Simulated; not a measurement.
in.yaml

```yaml
crystal:
  periodic: [false, false, false]
  atoms:
    - {symbol: B, position_ang: [0.570446, 0.000000, 0.820344]}
    - {symbol: Be, position_ang: [-0.699582, 0.000000, -0.779162]}
    - {symbol: H, position_ang: [0.136582, 0.000000, -1.832249]}
basis:
  gaussian: {orbitals: 6-31G}
magnetization: {spin_polarized: true, initial_magnetization: 0}
correlation: {method: ccsdtq, electrons: outside_noble_gas}
```

```sh
$ dft run in.yaml --threads 1 --pin off --events-out ev --progress --plain --max-ram 2393MiB
```

Output:

```
459 factors; integrals over basis functions are off by at most 1.6e-7 eV
mean field evaluation 1: about -1078.0804 eV, gradient 8.0e0 eV
mean field evaluation 2: about -1078.0775 eV, gradient 8.0e0 eV
mean field evaluation 4: about -1079.4851 eV, gradient 1.5e0 eV
mean field evaluation 8: about -1079.5734 eV, gradient 1.9e-2 eV
mean field evaluation 16: about -1079.6960 eV, gradient 7.5e-1 eV
mean field evaluation 32: about -1079.9511 eV, gradient 5.5e-4 eV
mean field evaluation 64: about -1079.4587 eV, gradient 4.3e0 eV
mean field evaluation 96: about -1080.0047 eV, gradient 6.1e-2 eV
mean field evaluation 128: about -1079.6023 eV, gradient 4.6e-1 eV
mean field evaluation 160: about -1079.2447 eV, gradient 1.1e-1 eV
...
mean field -1080.00675125 eV, -39.6895160536 hartree, gradient 1.8e-6 eV, S^2 0.801712; 18 other end points of the search recorded, 0 dependent functions left out
determinant -1080.00675125 eV, -39.6895160536 hartree, with singles and doubles -1082.15977532 eV, -39.7686382288 hartree
determinant -1079.54827227 eV, -39.6726672619 hartree, with singles and doubles -1081.72912706 eV, -39.7528121972 hartree
determinant -1079.24499074 eV, -39.6615218710 hartree, with singles and doubles -1081.54269572 eV, -39.7459609717 hartree
determinant -1077.70895522 eV, -39.6050736069 hartree, with singles and doubles -1080.13694468 eV, -39.6943005740 hartree
determinant -1076.91261735 eV, -39.5758087302 hartree, with singles and doubles -1079.71179253 eV, -39.6786765207 hartree
determinant -1080.00675125 eV, -39.6895160536 hartree, with singles and doubles -1082.25209195 eV, -39.7720308023 hartree
determinant -1079.54827227 eV, -39.6726672619 hartree, with singles and doubles -1081.78682460 eV, -39.7549325426 hartree
determinant -1079.57339864 eV, -39.6735906389 hartree, with singles and doubles -1082.26422675 eV, -39.7724767482 hartree
2 core orbitals not correlated: weight in the atoms' cores, before any rotation towards them, 1.000 or more for the frozen orbitals, at most 0.000 for the correlated occupied ones
reference -1080.00675125 eV, -39.6895160536 hartree; 3, 3 occupied and 15, 15 virtual orbitals, 459 factors
second order -1.30872885 eV of doubles, -0.00000000 eV of singles
...
cycle  31  -2.36637604 eV  change   -2.7e-5 eV  update   1.1e-5
cycle  32  -2.36639923 eV  change   -2.3e-5 eV  update   8.5e-6
cycle  33  -2.36641624 eV  change   -1.7e-5 eV  update   6.2e-6
cycle  34  -2.36642397 eV  change   -7.7e-6 eV  update   4.5e-6
cycle  35  -2.36642701 eV  change   -3.0e-6 eV  update   3.2e-6
cycle  36  -2.36642811 eV  change   -1.1e-6 eV  update   2.3e-6
cycle  37  -2.36642879 eV  change   -6.8e-7 eV  update   1.5e-6
cycle  38  -2.36642957 eV  change   -7.8e-7 eV  update   1.1e-6
cycle  39  -2.36642957 eV  change   -4.8e-9 eV  update   7.9e-7
cycle  40  -2.36642938 eV  change    1.9e-7 eV  update   5.4e-7
Total energy: -1082.37318063 eV, -39.7764807292 hartree
```

The determinant's ⟨S²⟩ is 0.80 against 0.00 for a pure state. The T1 diagnostic is 0.195.

For the same geometry and basis full CI lies 0.3 meV lower. RHF is unstable: UHF (⟨S²⟩ = 0.80) lies 0.43 eV below the lowest RHF solution. Higher spins weren't run at this geometry and may lie near or lower.

Ran on 1 thread of Arm Neoverse V1, shared host: 19 s wall, 0.13 GiB peak host memory.
